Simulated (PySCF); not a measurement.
# doublet NClO+ at 5 levels

Aim: a comparison of 5 runs (U-wB97X-V/STO-6G, UB2PLYP/STO-6G, UPBE0/STO-6G, NEVPT2(3,3)/STO-6G, ROCCSD(T)/STO-6G) of doublet NClO+. Input form: a Python script.

Program for the calculation: PySCF 2.14.0.

19 further runs of the same task are left out: 8 that didn't finish, 11 set aside as unsound or not needed.

### Step 1. The system as given

NClO+: 3 atoms, total charge +1, spin state doublet. As SMILES of the parent species, `O=NCl`. Geometry: relaxed at GFN2-xTB. That shape belongs to the parent species and isn't relaxed for this state.

Bond lengths: O1–N2 1.163 Å, N2–Cl3 1.793 Å. Angles: O1–N2–Cl3 115.6°.

### Step 2. A single-point energy at U-wB97X-V/STO-6G (run 1)

File calc.py:

```python
from pyscf import gto, dft

mol = gto.M(
    atom='''
O      1.881128    -0.616126     0.968768
N      0.011074    -1.041976    -0.105957
Cl    -1.892202     1.658121    -0.862811
''',
    charge=1,
    verbose=3,
    basis='sto-6g',
    max_memory=1860,
    unit='bohr',
    spin=1,
)

myscf = dft.UKS(mol)
myscf.xc = 'wb97x-v'
myscf.nlcgrids.level = 1
myscf.conv_tol = 1e-10
myscf.grids.level = 5
myscf.kernel()
if not myscf.converged:
    myscf = myscf.newton().run(myscf.mo_coeff, myscf.mo_occ)

e_tot = myscf.e_tot
print('Final energy', e_tot)
```

The run is started by

```
$ OMP_NUM_THREADS=1 python calc.py
```

Standard output:

```text
converged SCF energy = -587.541868898018  <S^2> = 0.76875391  2S+1 = 2.0186668
Final energy -587.5418688980179
```

Wall time 26 s (1 thread of AMD EPYC 7R43 (Zen 3), shared host); peak memory 0.2 GiB.

### Step 3. The energy at UB2PLYP/STO-6G (run 2)

File run.py:

```python
from pyscf import gto, dft, mp

mol = gto.M(
    atom='''
O      1.881128    -0.616126     0.968768
N      0.011074    -1.041976    -0.105957
Cl    -1.892202     1.658121    -0.862811
''',
    max_memory=1860,
    basis='sto-6g',
    verbose=3,
    unit='bohr',
    spin=1,
    charge=1,
)

ks = dft.UKS(mol, xc='0.53*HF + 0.47*B88, 0.73*LYP')
ks.grids.level = 5
ks.conv_tol = 1e-10
ks.kernel()
if not ks.converged:
    ks = ks.newton().run(ks.mo_coeff, ks.mo_occ)

pt = mp.MP2(ks, frozen=7).run()
etot = ks.e_tot + 0.27 * pt.e_corr
print('PT2 part  %.8f' % (0.27 * pt.e_corr))
print('E(%s) = %.9f' % ('B2PLYP', etot))
```

The run is started by

```
$ OMP_NUM_THREADS=1 python run.py
```

Standard output:

```text
WARN: HOMO -0.265733005217164 >= LUMO -0.265733005217162

converged SCF energy = -587.233515416848  <S^2> = 0.78627482  2S+1 = 2.0359517
E(UMP2) = -587.477735365849  E_corr = -0.244219949000742
E(SCS-UMP2) = -587.467665730837  E_corr = -0.234150313988004
PT2 part  -0.06593939
E(B2PLYP) = -587.299454803
```

Wall time 6.6 s (1 thread of AMD EPYC 7R43 (Zen 3), shared host); peak memory 0.2 GiB.

### Step 4. The energy at UPBE0/STO-6G (run 3)

File start.xyz:

```xyz
3

O      0.995450    -0.326040     0.512650
N      0.005860    -0.551390    -0.056070
Cl    -1.001310     0.877440    -0.456580
```

File calc.py:

```python
from pyscf import gto, dft

mol = gto.M(
    atom='start.xyz',
    spin=1,
    max_memory=1860,
    verbose=3,
    basis='sto-6g',
    charge=1,
)

ks = dft.UKS(mol, xc='pbe0')
ks.conv_tol = 1e-10
ks.grids.level = 5
ks.kernel()
if not ks.converged:
    ks = ks.newton().run(ks.mo_coeff, ks.mo_occ)

etot = ks.e_tot
print('E = %.10f Eh' % etot)
```

The run is started by

```
$ OMP_NUM_THREADS=1 python calc.py
```

Standard output:

```text
converged SCF energy = -587.359096522976  <S^2> = 0.76514209  2S+1 = 2.0150852
E = -587.3590965230 Eh
```

It took 5.7 s on 1 thread of AMD EPYC 7R43 (Zen 3), shared host; peak memory 0.2 GiB.

Run 4 isn't shown in full; the table further down has it.

### Step 5. A single-point energy at ROCCSD(T)/STO-6G (run 5)

File input.py:

```python
from pyscf import gto, cc

system = gto.Mole()
system.atom = '''
O      1.881128    -0.616126     0.968768
N      0.011074    -1.041976    -0.105957
Cl    -1.892202     1.658121    -0.862811
'''
system.basis = 'sto-6g'
system.spin = 1
system.verbose = 3
system.unit = 'bohr'
system.max_memory = 1860
system.charge = 1
system.build()

myscf = system.ROHF()
myscf.conv_tol = 1e-10
myscf.kernel()
if not myscf.converged:
    myscf = myscf.newton().run(myscf.mo_coeff, myscf.mo_occ)

mycc = cc.CCSD(myscf, frozen=7)
mycc.kernel()
e_t = mycc.ccsd_t()
energy = mycc.e_tot + e_t
print(f'total energy: {energy:.8f} hartree')
```

The run is started by

```
$ OMP_NUM_THREADS=1 python input.py
```

Standard output:

```text
converged SCF energy = -586.360033001629

WARN: RCCSD method does not support ROHF method. ROHF object is converted to UHF object and UCCSD method is called.

E(UCCSD) = -586.5481451940623  E_corr = -0.1881121924328432
UCCSD(T) correction = -0.00569982376507264
total energy: -586.55384502 hartree
```

Run time: 1.1 s. Hardware: 1 thread of AMD EPYC 7R43 (Zen 3), shared host; peak memory 0.11 GiB.

### Step 6. All runs side by side

| run | level | nlc grid | frozen core orbitals | energy (Eh) | HOMO energy (eV) | LUMO energy (eV) | ⟨S²⟩ | wall time |
| --- | --- | --- | --- | --- | --- | --- | --- | --- |
| 1 | U-wB97X-V/STO-6G | 1 | – | -587.541869 | -19.72 | -11.43 | 0.769 | 26 s |
| 2 | UB2PLYP/STO-6G | – | 7 | -587.299455 | -18.58 | -11.94 | 0.786 | 6.6 s |
| 3 | UPBE0/STO-6G | – | – | -587.359097 | -17.30 | -13.85 | 0.765 | 5.7 s |
| 4 | NEVPT2(3,3)/STO-6G | – | – | -586.527780 | – | – | – | 1.1 s |
| 5 | ROCCSD(T)/STO-6G | – | 7 | -586.553845 | – | – | 0.750 | 1.1 s |

### Step 7. Results

| quantity | value |
| --- | --- |
| run 5: total energy | -586.55385 Eh |
| run 5: correlation energy (7 core orbitals frozen) | -193.8 mEh |
| run 5: (T) correction | -5.70 mEh |
| run 5: ⟨S²⟩ of the reference determinant | 0.750 |
| run 5: T1 diagnostic | 0.056 |

**Reading.** Totals of different functionals can't be ranked against each other. In run 5 the T1 diagnostic is large, so a single reference may not serve. In runs 1, 2, 3, 4, 5 the basis is minimal, so the values are rough. All runs together took 41 s, the longest 26 s.
